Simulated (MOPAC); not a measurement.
**C3H4O2 (SMILES O=C/C=C\O): AM1**

What is the vertical ionisation energy of C3H4O2 at AM1? 

The results are computed with MOPAC 23.2.5.

8 further runs of the same task are left out: 8 set aside as unsound or not needed.

### Step 1. The system as given

The species is C3H4O2 (9 atoms), meant as a singlet with charge 0. SMILES: `O=C/C=C\O`. The shape was relaxed beforehand at AM1. This is one conformer, not always the lowest.

Bond lengths: O1–C2 1.241 Å, C2–C3 1.452 Å, C3–C4 1.352 Å, C4–O5 1.353 Å, C2–H6 1.114 Å, C3–H7 1.100 Å, C4–H8 1.107 Å, O5–H9 0.976 Å. Angles: O1–C2–C3 123.9°, C2–C3–C4 124.9°, C3–C4–O5 127.0°, O1–C2–H6 120.7°, C3–C2–H6 115.5°, C2–C3–H7 116.1°, C4–C3–H7 118.9°, C3–C4–H8 123.4°, O5–C4–H8 109.6°, C4–O5–H9 110.7°.

### Step 2. The harmonic vibrations at AM1

c3h4o2.mop

```
AM1 FORCE THERMO THREADS=1 AUX(PRECISION=6)
C3H4O2

O -0.625885 1 1.736116 1 0.201314 1
C 0.493464 1 1.201394 1 0.187960 1
C 0.707409 1 -0.222655 1 0.004826 1
C -0.273259 1 -1.136475 1 -0.173096 1
O -1.605388 1 -0.903469 1 -0.213306 1
H 1.415662 1 1.811242 1 0.320497 1
H 1.754214 1 -0.560850 1 0.015130 1
H -0.080818 1 -2.218298 1 -0.310563 1
H -1.793603 1 0.046333 1 -0.093671 1
```

Started as:

```
$ mopac c3h4o2.mop
```

c3h4o2.out:

```text
MOPAC v23.2.5
AM1 CALCULATION RESULTS
[...]
           Empirical Formula: C3 H4 O2  =     9 atoms
      MOLECULAR POINT GROUP   :   Cs
[...]
 DIPOLE           X         Y         Z       TOTAL
 POINT-CHG.     2.255     0.981     0.001     2.460
 HYBRID         0.190    -0.484    -0.000     0.520
 SUM            2.446     0.497     0.001     2.496
          GRADIENT NORM =   0.01496
[...]
          ZERO POINT ENERGY      43.285 KCAL/MOL
[...]
 FREQUENCY           153.93         O 1 -- C 2         +40.3% (244.3%)      0.0%
[...]
 FREQUENCY           267.79         C 4 -- O 5         +38.0% (203.8%)      0.0%
[...]
 FREQUENCY          3098.34         C 2 -- H 6         +97.5% ( 99.9%)     99.9%
[...]
 FREQUENCY          3165.99         C 4 -- H 8         +91.2% ( 96.6%)    100.0%
[...]
 FREQUENCY          3191.24         C 3 -- H 7         +91.6% ( 96.7%)    100.0%
[...]
 FREQUENCY          3357.00         O 5 -- H 9         +99.0% ( 99.5%)    100.0%
[...]
   TEMP. (K)   PARTITION FUNCTION   H.O.F.    ENTHALPY  HEAT CAPACITY ENTROPY
                                   KCAL/MOL   CAL/MOLE    CAL/K/MOL  CAL/K/MOL
 298.00  VIB.     0.4033D+01                  1349.3562    10.4298     7.2990
         ROT.     0.7311D+05                   888.2803     2.9808    25.2369
         INT.     0.2948D+06                  2237.6365    13.4106    32.5359
         TRA.     0.5914D+27                  1480.4672     4.9680    38.7392
         TOT.                      -71.063    3718.1037    18.3787    71.2751
 200.00  VIB.     0.1997D+01                   522.9225     6.4539     3.9887
         ROT.     0.4020D+05                   596.1613     2.9808    24.0482
[...]
           FORCE CONSTANT IN CARTESIAN COORDINATES (Millidynes/A)
    ATOM   CHEMICAL       X               Y               Z
   NUMBER   SYMBOL  FORCE CONSTANT  FORCE CONSTANT  FORCE CONSTANT
      1       O       16.994809        1.361444        0.340526
      2       C       18.636527        9.671034        2.729963
      3       C       11.064453       14.095815        1.962787
      4       C       12.347735       14.440251        2.162420
      5       O       11.129271        7.280298        0.428072
      6       H        2.230880        4.119859        0.331711
      7       H        5.555576        0.979492        0.339888
      8       H        2.683249        3.893600        0.372471
      9       H        3.204900        4.377287        0.142867
[...]
 * JOB ENDED NORMALLY *
[...]
```

Run time: 0.16 s. Hardware: 1 thread of Arm Neoverse N1, shared host.

### Step 3. The doublet cation: the energy at AM1

job.mop

```
AM1 DISP UHF CHARGE=1 1SCF THREADS=1 AUX(PRECISION=6)
C3H4O2, AM1

O     -0.625885 1     1.736116 1     0.201314 1
C      0.493464 1     1.201394 1     0.187960 1
C      0.707409 1    -0.222655 1     0.004826 1
C     -0.273259 1    -1.136475 1    -0.173096 1
O     -1.605388 1    -0.903469 1    -0.213306 1
H      1.415662 1     1.811242 1     0.320497 1
H      1.754214 1    -0.560850 1     0.015130 1
H     -0.080818 1    -2.218298 1    -0.310563 1
H     -1.793603 1     0.046333 1    -0.093671 1
```

Started as:

```
$ mopac job.mop
```

job.out:

```text
MOPAC v23.2.5
AM1 CALCULATION RESULTS
[...]
           Empirical Formula: C3 H4 O2  =     9 atoms
      MOLECULAR POINT GROUP   :   Cs
[...]
     SCF FIELD WAS ACHIEVED
[...]
                              SUM =        151.19418 KCAL/MOL = FINAL HEAT OF FORMATION
          TOTAL ENERGY            =      -1070.11008 EV
          ELECTRONIC ENERGY       =      -3123.39752 EV
          CORE-CORE REPULSION     =       2053.28745 EV
          COSMO AREA              =        103.56 SQUARE ANGSTROMS
          COSMO VOLUME            =         87.81 CUBIC ANGSTROMS
          IONIZATION POTENTIAL    =         16.678873 EV
          ALPHA SOMO LUMO (EV)    =        -16.864 -7.094
          BETA  SOMO LUMO (EV)    =        -16.679 -9.256
          NO. OF ALPHA ELECTRONS  =         14
          NO. OF BETA  ELECTRONS  =         13
          MOLECULAR WEIGHT        =         72.0634         POINT GROUP:  Cs
[...]
                             CARTESIAN COORDINATES
   1    O       -0.625885000     1.736116000     0.201314000
   2    C        0.493464000     1.201394000     0.187960000
   3    C        0.707409000    -0.222655000     0.004826000
   4    C       -0.273259000    -1.136475000    -0.173096000
   5    O       -1.605388000    -0.903469000    -0.213306000
   6    H        1.415662000     1.811242000     0.320497000
   7    H        1.754214000    -0.560850000     0.015130000
   8    H       -0.080818000    -2.218298000    -0.310563000
   9    H       -1.793603000     0.046333000    -0.093671000
           Empirical Formula: C3 H4 O2  =     9 atoms
      MOLECULAR POINT GROUP   :   Cs
[...]
              NET ATOMIC CHARGES AND DIPOLE CONTRIBUTIONS
  ATOM NO.   TYPE          CHARGE      No. of ELECS.   s-Pop       p-Pop
    1          O          -0.186228        6.1862     1.91459     4.27164
    2          C           0.158231        3.8418     1.25920     2.58257
    3          C          -0.108203        4.1082     1.27766     2.83055
    4          C           0.214881        3.7851     1.27447     2.51065
    5          O          -0.047306        6.0473     1.86051     4.18680
    6          H           0.188960        0.8110     0.81104
    7          H           0.225808        0.7742     0.77419
    8          H           0.244201        0.7558     0.75580
    9          H           0.309656        0.6903     0.69034
 DIPOLE           X         Y         Z       TOTAL
 POINT-CHG.     2.625    -3.689    -0.365     4.542
 HYBRID         0.164     0.269     0.045     0.318
 SUM            2.789    -3.420    -0.320     4.425
[...]
                    (S**2)  =    0.794080
[...]
 * JOB ENDED NORMALLY *
[...]
```

It took 0.04 s on 1 thread of Arm Neoverse N1, shared host.

### Step 4. Summary of results

At AM1:

```
                                          quantity           value
                     run 2, AM1: heat of formation  -71.1 kcal/mol
            run 2, AM1: lowest harmonic wavenumber        154 cm⁻¹
           run 2, AM1: highest harmonic wavenumber       3357 cm⁻¹
                     run 2, AM1: zero-point energy    181.1 kJ/mol
                      doublet cation: total energy    -39.32582 Eh
        doublet cation: HOMO energy (over α and β)       -16.68 eV
        doublet cation: LUMO energy (over α and β)        -9.26 eV
                 doublet cation: heat of formation  151.2 kcal/mol
                              doublet cation: ⟨S²⟩           0.794
vertical ionisation energy (to the doublet cation)        9.638 eV
```

**Reading.** Removing an electron at fixed nuclei costs 9.64 eV (930 kJ/mol). All 21 modes (run 2, AM1) are real, so the shape is a minimum at this level.
